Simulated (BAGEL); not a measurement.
**HF/STO-3G (density fitting with qzvpp-jkfit) run of C2H6NP (SMILES NP1CC1)**

Aim: the vertical ionisation energy of C2H6NP at HF/STO-3G (density fitting with qzvpp-jkfit), from 2 runs. 

The calculation is run with BAGEL 1.2.2.

## Step 1: The system as given

C2H6NP has 10 atoms, charge 0, and is taken as a singlet. As SMILES, `NP1CC1`. The coordinates come from a GFN2-xTB relaxation. This is one conformer, not always the lowest.

Bond lengths: N1–P2 1.731 Å, P2–C3 1.843 Å, P2–C4 1.843 Å, C3–C4 1.502 Å, N1–H5 1.016 Å, N1–H6 1.016 Å, C3–H7 1.081 Å, C3–H8 1.081 Å, C4–H9 1.081 Å, C4–H10 1.081 Å. Some angles: N1–P2–C3 97.2°, N1–P2–C4 97.2°, C3–P2–C4 48.1°, P2–C3–C4 66.0°, P2–C4–C3 66.0°, P2–N1–H5 110.7°, P2–N1–H6 110.7°, P2–C3–H7 117.2°, P2–C3–H8 115.9°, C4–C3–H7 117.5°.

## Step 2: A single-point energy at HF/STO-3G (density fitting with qzvpp-jkfit)

Contents of input.json:

```json
{ "bagel": [

{
  "title": "molecule",
  "basis": "sto-3g",
  "df_basis": "qzvpp-jkfit",
  "angstrom": "true",
  "geometry": [
    { "atom": "N", "xyz": [   -0.875110,    0.703080,   -1.211140 ] },
    { "atom": "P", "xyz": [   -0.970970,   -0.546450,   -0.016730 ] },
    { "atom": "C", "xyz": [    0.841090,   -0.828240,    0.170720 ] },
    { "atom": "C", "xyz": [    0.269910,    0.154540,    1.152500 ] },
    { "atom": "H", "xyz": [   -1.618820,    1.382570,   -1.080780 ] },
    { "atom": "H", "xyz": [   -0.982890,    0.317580,   -2.144600 ] },
    { "atom": "H", "xyz": [    1.154130,   -1.790170,    0.553000 ] },
    { "atom": "H", "xyz": [    1.464080,   -0.436450,   -0.620800 ] },
    { "atom": "H", "xyz": [    0.513980,    1.197900,    1.011080 ] },
    { "atom": "H", "xyz": [    0.204590,   -0.154350,    2.186740 ] }
  ]
},
{
  "title": "hf"
},
{
  "title": "print",
  "file": "orbitals.molden",
  "orbitals": "true"
}

]}
```

Launch:

```
$ BAGEL_NUM_THREADS=1 BAGEL input.json > input.out
```

Standard output:

```text
* using 1 threads per process

  ===============================================================
  ===============================================================

  *** Geometry ***

  { "atom" : "N", "xyz" : [     -1.653718,      1.328629,     -2.288723 ] },
  { "atom" : "P", "xyz" : [     -1.834867,     -1.032641,     -0.031615 ] },
  { "atom" : "C", "xyz" : [      1.589430,     -1.565147,      0.322614 ] },
  { "atom" : "C", "xyz" : [      0.510056,      0.292038,      2.177909 ] },
  { "atom" : "H", "xyz" : [     -3.059126,      2.612679,     -2.042378 ] },
  { "atom" : "H", "xyz" : [     -1.857393,      0.600139,     -4.052707 ] },
  { "atom" : "H", "xyz" : [      2.180990,     -3.382931,      1.045019 ] },
  { "atom" : "H", "xyz" : [      2.766710,     -0.824771,     -1.173142 ] },
  { "atom" : "H", "xyz" : [      0.971281,      2.263703,      1.910664 ] },
  { "atom" : "H", "xyz" : [      0.386619,     -0.291679,      4.132340 ] },

  Number of auxiliary basis functions:      463

  Since a DF basis is specified, we compute 2- and 3-index integrals:
    o Being stored without compression. Storage requirement is 0.003 GB

  Number of basis functions:       30
  Number of electrons      :       40

    * METHOD: MOLECULE                             0.14

  *** RHF ***

  === Nuclear Repulsion ===
   168.7142789945

      * DIIS with orbital gradients will be used.

  === RHF iteration (sto-3g) ===
      0       -468.89721358          0.00869323           0.01
      1       -468.92186251          0.00227234           0.02
      2       -468.92380229          0.00064860           0.02
      3       -468.92402406          0.00010219           0.01
      4       -468.92403187          0.00003676           0.02
      5       -468.92403298          0.00000692           0.02
      6       -468.92403302          0.00000143           0.02
      7       -468.92403302          0.00000028           0.01
      8       -468.92403302          0.00000007           0.02
      9       -468.92403302          0.00000002           0.01
     10       -468.92403302          0.00000000           0.02
    * SCF iteration converged.

    * Permanent dipole moment:
           (    0.455185,     0.139035,     0.134157) a.u.

    * METHOD: HF                                   0.23

    * METHOD: PRINT                                0.00

  ===============================================================
```

Run time: 0.6 s. Hardware: 1 thread of Arm Neoverse V2, shared host.

## Step 3: The doublet cation

Contents of input.json:

```json
{ "bagel": [

{
  "title": "molecule",
  "basis": "sto-3g",
  "df_basis": "qzvpp-jkfit",
  "angstrom": true,
  "geometry": [
    { "atom": "N", "xyz": [      -0.875110,       0.703080,      -1.211140 ] },
    { "atom": "P", "xyz": [      -0.970970,      -0.546450,      -0.016730 ] },
    { "atom": "C", "xyz": [       0.841090,      -0.828240,       0.170720 ] },
    { "atom": "C", "xyz": [       0.269910,       0.154540,       1.152500 ] },
    { "atom": "H", "xyz": [      -1.618820,       1.382570,      -1.080780 ] },
    { "atom": "H", "xyz": [      -0.982890,       0.317580,      -2.144600 ] },
    { "atom": "H", "xyz": [       1.154130,      -1.790170,       0.553000 ] },
    { "atom": "H", "xyz": [       1.464080,      -0.436450,      -0.620800 ] },
    { "atom": "H", "xyz": [       0.513980,       1.197900,       1.011080 ] },
    { "atom": "H", "xyz": [       0.204590,      -0.154350,       2.186740 ] }
  ]
},

{
  "title": "uhf",
  "charge": 1,
  "nopen": 1
},

{
  "title": "print",
  "file": "orbitals.molden",
  "orbitals": true
}

]}
```

Launch:

```
$ BAGEL_NUM_THREADS=1 BAGEL input.json > input.out
```

Standard output:

```text
* using 1 threads per process

  ===============================================================
  ===============================================================

  *** Geometry ***

  { "atom" : "N", "xyz" : [     -1.653718,      1.328629,     -2.288723 ] },
  { "atom" : "P", "xyz" : [     -1.834867,     -1.032641,     -0.031615 ] },
  { "atom" : "C", "xyz" : [      1.589430,     -1.565147,      0.322614 ] },
  { "atom" : "C", "xyz" : [      0.510056,      0.292038,      2.177909 ] },
  { "atom" : "H", "xyz" : [     -3.059126,      2.612679,     -2.042378 ] },
  { "atom" : "H", "xyz" : [     -1.857393,      0.600139,     -4.052707 ] },
  { "atom" : "H", "xyz" : [      2.180990,     -3.382931,      1.045019 ] },
  { "atom" : "H", "xyz" : [      2.766710,     -0.824771,     -1.173142 ] },
  { "atom" : "H", "xyz" : [      0.971281,      2.263703,      1.910664 ] },
  { "atom" : "H", "xyz" : [      0.386619,     -0.291679,      4.132340 ] },

  Number of auxiliary basis functions:      463

  Since a DF basis is specified, we compute 2- and 3-index integrals:
    o Being stored without compression. Storage requirement is 0.003 GB

  Number of basis functions:       30
  Number of electrons      :       40

    * METHOD: MOLECULE                             0.14

  *** Open-shell HF ***

  === Nuclear Repulsion ===
   168.7142789945

      * DIIS with orbital gradients will be used.

  === UHF iteration (sto-3g) ===
      0       -468.66227791          0.01836621           0.03
      1       -468.70144615          0.00632532           0.03
      2       -468.70770272          0.00272873           0.03
      3       -468.71034091          0.00224647           0.03
      4       -468.71293066          0.00177696           0.03
      5       -468.71676444          0.00110193           0.03
      6       -468.71765201          0.00093009           0.03
      7       -468.71844223          0.00061164           0.03
      8       -468.71887377          0.00035100           0.03
      9       -468.71897374          0.00020016           0.03
     10       -468.71897448          0.00011499           0.03
     11       -468.71898265          0.00001547           0.03
     12       -468.71898292          0.00000865           0.03
     13       -468.71898305          0.00000316           0.03
     14       -468.71898311          0.00000179           0.03
     15       -468.71898316          0.00000137           0.03
     16       -468.71898320          0.00000061           0.03
     17       -468.71898320          0.00000027           0.03
     18       -468.71898320          0.00000012           0.03
     19       -468.71898320          0.00000005           0.03
     20       -468.71898320          0.00000001           0.03
     21       -468.71898320          0.00000001           0.03
    * SCF iteration converged.

    * S^2 (UHF) is 0.7741

    * Permanent dipole moment:
           (    0.824999,    -0.590290,     1.076987) a.u.

    * METHOD: UHF                                  0.73

    * METHOD: PRINT                                0.00

  ===============================================================
```

Run time: 1.1 s. Hardware: 1 thread of Arm Neoverse V2, shared host.

## Step 4: What came out

Level: HF/STO-3G (density fitting with qzvpp-jkfit).

| quantity | value |
| --- | --- |
| singlet C2H6NP: total energy | -468.92403 Eh |
| singlet C2H6NP: dipole moment | 1.26 D |
| singlet C2H6NP: HOMO energy | -6.87 eV |
| singlet C2H6NP: LUMO energy | 9.99 eV |
| singlet C2H6NP: HOMO–LUMO gap | 16.86 eV |
| doublet cation: total energy | -468.71898 Eh |
| doublet cation: ⟨S²⟩ | 0.774 |
| vertical ionisation energy (to the doublet cation) | 5.580 eV |

**Reading.** Removing an electron at fixed nuclei costs 5.58 eV (538 kJ/mol). The negative HOMO energy of the first species, 6.87 eV, lies 1.29 eV above that difference. In a minimal basis such a difference can be off by several eV, whatever the method.
